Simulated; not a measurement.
Input file:

```yaml
crystal:
  periodic: [false, false, false]
  atoms:
    - {symbol: B, position_ang: [0.000000, 0.000000, 1.257429]}
    - {symbol: C, position_ang: [0.000000, 0.000000, -3.693571]}
    - {symbol: H, position_ang: [0.000000, 0.000000, 2.436141]}
basis:
  gaussian: {orbitals: def2-SVP, fitting: {mean_field: def2-universal-jkfit}}
magnetization: {spin_polarized: false, initial_magnetization: 2}
correlation: {active_space: {window: {electrons: 4, orbitals: 4}, states: [{multiplicity: 3, weights: [1, 1]}], root: 5}}
```

```sh
$ dft run in.yaml --threads 1 --pin off --events-out ev --progress --plain --max-ram 2393MiB
```

One thing in this input was set wrong on purpose, beside settings that are merely unusual. What is the gravest fault, and what does the program do?

Root beyond the states. How the run ends: refused.
```
Error: the active space averages no state 5, counted from zero
```

The run behind this (3 atoms in its input) lasted 0.03 s of wall time on one thread of Arm Neoverse V1. The host was shared, and the program was a development build.
